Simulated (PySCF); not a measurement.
# C4H6 (Bicyclo[1.1.0]butane) at 6 levels

We compute a comparison of 6 runs (HF/STO-3G, B3LYP/6-31G*, B3LYP/cc-pVDZ, CAM-B3LYP/cc-pVDZ, M06-2X/cc-pVDZ, wB97X/cc-pVDZ) of C4H6 (Bicyclo[1.1.0]butane). 

Program for the calculation: PySCF 2.14.0.

1 further run of the same task is left out (set aside as unsound or not needed).

**1. The structure to begin with**

The species is C4H6 (10 atoms), meant as a singlet with charge 0. As SMILES, `C1C2CC12`. The C1–H5 distance was set to 1.955 Å, away from the relaxed value. At this shape a bond of the SMILES string is far longer than usual.

Bond lengths: C1–C2 1.489 Å, C2–C3 1.489 Å, C1–C4 1.489 Å, C2–C4 1.478 Å, C3–C4 1.489 Å, C1–H6 1.091 Å, C2–H7 1.078 Å, C3–H8 1.091 Å, C3–H9 1.086 Å, C4–H10 1.078 Å. Some angles: C1–C2–C3 98.3°, C1–C2–C4 60.3°, C3–C2–C4 60.3°, C2–C1–C4 59.5°, C2–C3–C4 59.5°, C1–C4–C2 60.3°, C1–C4–C3 98.3°, C2–C4–C3 60.3°, C1–C2–H7 130.1°, C3–C2–H7 130.1°.

**2. The energy at HF/STO-3G (run 1)**

The input, job.py:

```python
from pyscf import gto, scf

mol = gto.M(
    atom='''
C     -0.435736     0.621911     0.304974
C     -0.415456    -0.857899     0.471444
C      0.298944    -0.918659     1.776774
C      0.826914    -0.081579     0.663884
H     -0.581140     1.306650    -1.520300
H     -0.934436     1.233231     1.058364
H     -0.636166    -1.639649    -0.236666
H     -0.142086    -0.428249     2.645684
H      0.836594    -1.835099     2.001684
H      1.764184    -0.139629     0.135264
''',
    spin=0,
    max_memory=1860,
    verbose=3,
    basis='sto-3g',
    charge=0,
)

mf = scf.RHF(mol)
mf.conv_tol = 1e-10
mf.kernel()
if not mf.converged:
    mf = mf.newton().run(mf.mo_coeff, mf.mo_occ)

etot = mf.e_tot
print(f'total energy: {etot:.8f} hartree')
```

The run is started by

```bash
OMP_NUM_THREADS=1 python job.py
```

The log of the run:

```text
converged SCF energy = -152.778708073927
total energy: -152.77870807 hartree
```

Run time: 0.54 s. Hardware: 1 thread of Arm Neoverse V2, shared host; peak memory 0.098 GiB.

**3. The energy at B3LYP/6-31G(d) (spherical functions) (run 2)**

The input, input.py:

```python
from pyscf import gto, dft

mol = gto.M(
    atom='''
C     -0.823422     1.175241     0.576317
C     -0.785098    -1.621194     0.890900
C      0.564922    -1.736014     3.357616
C      1.562641    -0.154162     1.254559
H     -1.098195     2.469211    -2.872951
H     -1.765828     2.330469     2.000018
H     -1.202180    -3.098488    -0.447234
H     -0.268504    -0.809273     4.999618
H      1.580934    -3.467835     3.782635
H      3.333825    -0.263861     0.255612
''',
    basis='6-31g*',
    max_memory=1860,
    verbose=4,
    charge=0,
    unit='bohr',
)

ks = dft.RKS(mol, xc='b3lyp')
ks.grids.level = 5
ks.conv_tol = 1e-10
ks.kernel()
if not ks.converged:
    ks = ks.newton().run(ks.mo_coeff, ks.mo_occ)

etot = ks.e_tot
print('E = %.10f Eh' % etot)
```

The run is started by

```bash
OMP_NUM_THREADS=1 python input.py
```

The log of the run:

```text
PySCF version 2.14.0

[... 78 lines left out ...]
converged SCF energy = -155.818208430767
E = -155.8182084308 Eh
```

Wall time 13 s (1 thread of Arm Neoverse V2, shared host); peak memory 0.35 GiB.

Runs 3 to 5 aren't shown in full; the table further down has their settings and results.

**4. The energy at wB97X/cc-pVDZ (run 6)**

The input, input.py:

```python
from pyscf import gto, dft

mol = gto.M(
    atom=[
    ('C', (-0.435736, 0.621911, 0.304974)),
    ('C', (-0.415456, -0.857899, 0.471444)),
    ('C', (0.298944, -0.918659, 1.776774)),
    ('C', (0.826914, -0.081579, 0.663884)),
    ('H', (-0.581140, 1.306650, -1.520300)),
    ('H', (-0.934436, 1.233231, 1.058364)),
    ('H', (-0.636166, -1.639649, -0.236666)),
    ('H', (-0.142086, -0.428249, 2.645684)),
    ('H', (0.836594, -1.835099, 2.001684)),
    ('H', (1.764184, -0.139629, 0.135264)),
],
    spin=0,
    basis='cc-pvdz',
    verbose=3,
    max_memory=1860,
)

mf = dft.RKS(mol, xc='wb97x')
mf.conv_tol = 1e-10
mf.grids.level = 5
mf.kernel()
if not mf.converged:
    mf = mf.newton().run(mf.mo_coeff, mf.mo_occ)

etot = mf.e_tot
print('E(%s) = %.9f' % ('WB97X', etot))
```

The run is started by

```bash
OMP_NUM_THREADS=1 python input.py
```

The log of the run:

```text
converged SCF energy = -155.786483578224
E(WB97X) = -155.786483578
```

Wall time 25 s (1 thread of Arm Neoverse V2, shared host); peak memory 0.42 GiB.

**5. Overview of the runs**

```csv
run,level,integration grid,energy (Eh),dipole moment (D),HOMO energy (eV),LUMO energy (eV),wall time
1,HF/STO-3G,–,-152.778708,0.64,-7.94,5.50,0.54 s
2,B3LYP/6-31G* (spherical functions),5,-155.818208,1.33,-6.77,-1.62,13 s
3,B3LYP/cc-pVDZ,5,-155.828738,1.32,-6.91,-1.86,17 s
4,CAM-B3LYP/cc-pVDZ,5,-155.724842,1.26,-8.43,-0.45,26 s
5,M06-2X/cc-pVDZ,5,-155.758608,1.22,-8.19,-0.71,37 s
6,wB97X/cc-pVDZ,5,-155.786484,1.27,-9.45,0.57,25 s
```

**6. Results**

```
            quantity          value
 run 6: total energy  -155.78648 Eh
run 6: dipole moment         1.27 D
  run 6: HOMO energy       -9.45 eV
  run 6: LUMO energy        0.57 eV
run 6: HOMO–LUMO gap       10.02 eV
```

What this shows: The dipole moment (its size) runs from 0.64 D (HF/STO-3G) to 1.33 D (B3LYP/6-31G*). The two ends differ in method and basis. The HOMO–LUMO gap runs from 5.05 eV (B3LYP/cc-pVDZ) to 13.44 eV (HF/STO-3G). Totals of different functionals can't be ranked against each other. In run 1 the basis is minimal, so the values are rough. In runs 1, 2, 3, 4, 5, 6 a closed-shell determinant meets a far-stretched bond, which it describes badly. All runs together took 2 min, the longest 37 s.
